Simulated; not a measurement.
Input file for the program: R-CCSD(T)/aug-cc-pVDZ on CH3F (SMILES CF) with ghost functions, monomers drawn apart or pushed together.

Input:
```yaml
crystal:
  periodic: [false, false, false]
  atoms:
    - {symbol: C, position_ang: [-0.52350377, 0.49054430, 0.50435920]}
    - {symbol: F, position_ang: [-0.42282159, -0.84566918, 0.87486186]}
    - {symbol: H, position_ang: [0.28095911, 1.04886373, 0.98411384]}
    - {symbol: H, position_ang: [-0.43575134, 0.55976037, -0.58044856]}
    - {symbol: H, position_ang: [-1.49080586, 0.87315133, 0.83072976]}
basis:
  gaussian:
    orbitals: aug-cc-pVDZ
    ghost_atoms:
      - {symbol: C, position_ang: [-0.56530805, 0.35204306, 4.52798774]}
      - {symbol: C, position_ang: [0.84962089, -0.21892082, 4.51017183]}
      - {symbol: H, position_ang: [-0.94010063, 0.45710715, 5.54813592]}
      - {symbol: H, position_ang: [-1.25464963, -0.29463133, 3.98291684]}
      - {symbol: H, position_ang: [-0.60136537, 1.34031793, 4.06383590]}
      - {symbol: H, position_ang: [1.55127660, 0.43716269, 5.02959690]}
      - {symbol: H, position_ang: [1.20666721, -0.35486232, 3.48823301]}
      - {symbol: H, position_ang: [0.88666170, -1.19461450, 4.99860888]}
magnetization: {spin_polarized: false}
correlation: {method: ccsd_t, electrons: outside_noble_gas}
scf: {lower_state_search: off}
```

Predict the final total energy.

-139.4473 hartree (reference determinant -139.0577, T1 diagnostic 0.011).

How many basis functions does it have, and what does it roughly cost on one machine?

173 functions; about 40 core-seconds (a rough figure).
